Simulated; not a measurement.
One start relaxed at several levels (unnamed code in def2-TZVP; correlated levels with the program's default frozen cores; the program runs unrestricted): [phosphine]+, multiplicity 4.

```xyz
4

P      0.0809    -0.0232     0.6311
H     -0.4954     1.0523    -0.1571
H      1.0936    -0.1176    -0.2719
H     -0.6791    -0.9115    -0.2021
```
Charge +1, spin multiplicity 4.

CCSD(T) started from a stationary point reached with PBE0/def2-TZVP. Bonds are judged by distance (1.2 times the sum of covalent radii, 1.32 for bridging hydrogen, 1.5 where pieces are held stiffly; atoms across a flat four-ring of two O, N, S or halogen bridges, and doubly bridged s-block atoms, are not joined).

The multiplicity alone is fixed; the levels may sit in different spatial states.

```csv
level,first stationary point,lowering from it (kcal/mol),final structure,point group,P–H bonds (Å),lowest mode (cm⁻¹),"rough cost (core-s, shared machine)"
PBE,minimum,0.0,"formed H–H; an H2 unit (H–H 0.81 Å) sits side-on at the P of a PH unit",C2v,1.485 to 2.035,264,20
r2SCAN,minimum,0.0,"formed H–H; an H2 unit (H–H 0.80 Å) sits side-on at the P of a PH unit",symmetry unresolved,1.460 to 2.017,292,30
B3LYP (VWN5),minimum,0.0,"complex of H2P + H (closest contact H···H 1.6 Å, total charge +1)",Cs,1.418 to 1.454,128,20
PBE0,minimum,0.0,"complex of H2P + H (closest contact H···H 1.7 Å, total charge +1)",Cs,1.416 to 1.445,182,20
CCSD(T),minimum of the loosely bound pieces,0.0,…,Cs,…,…,40 (from a pre-relaxed start)
```

**Question.** Estimate the withheld CCSD(T) entries.

**Answer.** 
- CCSD(T), final structure: complex of H2P + H (closest contact H···H 2.4 Å, total charge +1)
- CCSD(T), P–H bonds (Å): 1.412 to 1.414
- CCSD(T), lowest mode (cm⁻¹): 120

PBE: At this level the state lies 88.0 kcal/mol above the end found at multiplicity 2.
PBE, r2SCAN, B3LYP (VWN5): At the end point <S²> = 3.75.
r2SCAN: At this level the state lies 87.2 kcal/mol above the end found at multiplicity 2.
B3LYP (VWN5): At this level the state lies 102.8 kcal/mol above the end found at multiplicity 2.
B3LYP (VWN5), PBE0, CCSD(T): Which piece holds the charge and spin is not read from the run.
PBE0: At this level the state lies 100.3 kcal/mol above the end found at multiplicity 2.
PBE0: At the end point <S²> = 3.76.
CCSD(T): At this level the state lies 100.7 kcal/mol above the end found at multiplicity 2.
CCSD(T): At the end point <S²> of the reference = 3.76.
CCSD(T): Distances between the pieces and their soft modes are only loosely converged.
